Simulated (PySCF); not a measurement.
Gas-phase reaction: CH₃SiF₃ + 4 CH₄ → (CH₃)₂SiH₂ + 2 H + 3 CH₃F

Energies from PySCF (xtb for GFN2), thermal terms from the rigid-rotor harmonic-oscillator model, ideal gas at 1 bar. † marks an energy on the PBE0/def2-TZVP geometry and frequencies; other levels use their own. MP2 and CCSD(T) freeze the core. Open shells (unrestricted): H (multiplicity 2); the rest are closed-shell singlets. GFN2 has no spin-polarisation term. B3LYP is the form with VWN-RPA correlation. MP2 isn't extrapolated to the basis-set limit; its ΔH°(298 K) is 1134.8 kJ in def2-SVP and 1202.7 kJ in def2-TZVPP. CCSD(T) isn't extrapolated to the basis-set limit; its ΔH°(298 K) is 1126.1 kJ in def2-SVP and 1198.6 kJ in def2-TZVPP. The harmonic model lacks anharmonicity and excited electronic states, which grow with temperature; levels with a mode under 35 cm⁻¹ are left out. Internal rotation in CH₃SiF₃, (CH₃)₂SiH₂ is treated as a harmonic vibration of one conformer, which makes the entropy rough.

```
level                ΔE electronic, kJ  ΔH°(298 K), kJ  ΔS°(298 K), J/K  ΔG°(1400 K), kJ
-------------------  -----------------  --------------  ---------------  ---------------
B3LYP/def2-TZVP†                  1236            1192              135              982
CCSD(T)/def2-TZVPP†               1242            1199              135              988
GFN2-xTB                          1145            1089              125              886
HF/def2-TZVP†                     1144            1100              135              890
MP2/def2-SVP†                     1178            1135              135              924
MP2/def2-TZVPP†                   1246            1203              135              992
PBE/def2-TZVP†                    1185            1141              135              931
PBE0/def2-SVP†                    1142            1099              135              888
PBE0/def2-TZVP                    1201            1157              135              946
r2SCAN/def2-TZVP†                 1240            1197              135              986
```
ΔH° is lowest at GFN2-xTB and highest at MP2/def2-TZVPP†. No reference value is set beside these.
